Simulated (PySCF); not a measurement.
**Atomic charges by several schemes**

Species: 1-chloro-2-methylpropene, C4H7Cl.
Structure used (PBE0-D3(BJ)/def2-TZVP), in Å, numbered top down from 1:
```
atom  x, y, z in Å
C1     1.304   -0.243    0.548
C2    -0.067   -0.150   -0.043
C3    -0.648    1.217   -0.156
C4    -0.681   -1.262   -0.434
Cl5   -2.256   -1.322   -1.136
H6     1.658   -1.273    0.604
H7     1.318    0.183    1.556
H8     2.020    0.333   -0.049
H9    -1.665    1.202   -0.545
H10   -0.033    1.838   -0.815
H11   -0.655    1.708    0.822
H12   -0.230   -2.241   -0.339
```

Density: PBE0/pcSseg-2 (PySCF); schemes: Mulliken, IAO, Hirshfeld and ESP-fitted. Geometry: PBE0-D3(BJ)/def2-TZVP; no solvent, vibrations or thermal averaging.

Question: Give the atomic charges in each scheme.

Answer: In e:

```tsv
atom	environment	Mulliken	IAO	Hirshfeld	ESP-fitted
C1	allylic carbon	+0.012	-0.428	-0.120	-0.721
C2	fully substituted alkene carbon	-0.189	+0.028	+0.003	+0.533
C3	allylic carbon	+0.047	-0.441	-0.128	-0.508
C4	vinylic C–Cl carbon	+0.032	-0.209	-0.059	-0.463
Cl5	vinyl chlorine	-0.140	-0.040	-0.034	-0.061
H6	methyl hydrogen	+0.022	+0.150	+0.050	+0.182
H7	methyl hydrogen	+0.030	+0.153	+0.050	+0.190
H8	methyl hydrogen	+0.031	+0.153	+0.050	+0.190
H9	methyl hydrogen	+0.019	+0.162	+0.036	+0.142
H10	methyl hydrogen	+0.031	+0.155	+0.051	+0.141
H11	methyl hydrogen	+0.027	+0.154	+0.051	+0.140
H12	vinylic hydrogen	+0.077	+0.164	+0.050	+0.234
```

Mean size of the charges over all atoms: ESP-fitted 0.292 e, IAO 0.186 e, Hirshfeld 0.057 e, Mulliken 0.055 e. Each set sums to the total charge, 0, to within 0.001 e. The Hirshfeld scheme divides the density at each point in proportion to the densities of the neutral, spherically averaged free atoms.

Lowest charge. The schemes don't all agree: Mulliken C2 (-0.189); IAO C3 (-0.441); Hirshfeld C3 (-0.128); ESP-fitted C1 (-0.721).

Highest charge. The schemes don't all agree: Mulliken H12 (+0.077); IAO H12 (+0.164); Hirshfeld H10 and H11 (+0.051); ESP-fitted C2 (+0.533).

Question: How closely do the schemes follow one another over all atoms?

Answer: Correlation coefficient and root-mean-square difference: IAO with Hirshfeld 0.99, 0.157 e; IAO with ESP-fitted 0.89, 0.187 e; Hirshfeld with ESP-fitted 0.87, 0.298 e; Mulliken with Hirshfeld 0.11, 0.095 e; Mulliken with IAO 0.03, 0.233 e; Mulliken with ESP-fitted -0.29, 0.383 e.

Question: Sum the charges by element, for elements with more than one atom.

Answer: 
```json
{"element": "C", "atoms": "4", "Mulliken": "-0.098", "IAO": "-1.050", "Hirshfeld": "-0.304", "ESP-fitted": "-1.159"}
{"element": "H", "atoms": "7", "Mulliken": "+0.238", "IAO": "+1.090", "Hirshfeld": "+0.338", "ESP-fitted": "+1.220"}
```

These values come from a run that also computed NMR shieldings. Time: 58 s of wall time; peak memory 1.0 GiB. Hardware: one thread, Arm Neoverse N1 (aarch64), no GPU (shared host).
